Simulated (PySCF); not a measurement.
# Highest orbital energy against ionisation energy along group 16

Calculated with PySCF 2.14, no spin-orbit coupling. Each cell gives −ε(HOMO) / ΔSCF in eV; NIST values include spin-orbit coupling, (s) semi-empirical, (t) theoretical.

| species | UHF | LDA | PBE | PBE0 | r2SCAN | NIST (lowest levels) |
| --- | --- | --- | --- | --- | --- | --- |
| O (aug-cc-pVQZ, non-relativistic) | 14.197 / 12.025 | 7.450 / 14.003 | 7.602 / 14.064 | 9.486 / 13.850 | 7.923 / 13.716 | 13.618 |
| S (aug-cc-pV(Q+d)Z, non-relativistic) | 10.329 / 9.239 | 6.169 / 10.566 | 6.161 / 10.431 | 7.423 / 10.406 | 6.421 / 10.378 | 10.360 |
| Se (aug-cc-pVQZ-PP with ECP10MDF, ECP) | 9.453 / 8.541 | 5.783 / 9.846 | 5.692 / 9.605 | 6.845 / 9.598 | 5.976 / 9.655 | 9.752 |
| Te (aug-cc-pVQZ-PP with ECP28MDF, ECP) | 8.495 / 7.733 | 5.399 / 9.001 | 5.271 / 8.732 | 6.287 / 8.730 | 5.505 / 8.748 | 9.010 |
| Po (aug-cc-pVQZ-PP with ECP60MDF, ECP) | 7.966 / 7.264 | 5.161 / 8.611 | 4.992 / 8.308 | 5.941 / 8.287 | 5.190 / 8.257 | 8.418 |

Q: How far is −ε(HOMO) from ΔSCF on average for each method, and why?

A: UHF 1.13 eV; LDA -4.41 eV; PBE -4.28 eV; PBE0 -2.98 eV; r2SCAN -3.95 eV. Hartree-Fock orbital energies lack relaxation and so exceed the ΔSCF value; semilocal functionals have convex E(N) from self-interaction, so their HOMO lies far too high; exact exchange moves hybrids part of the way back.
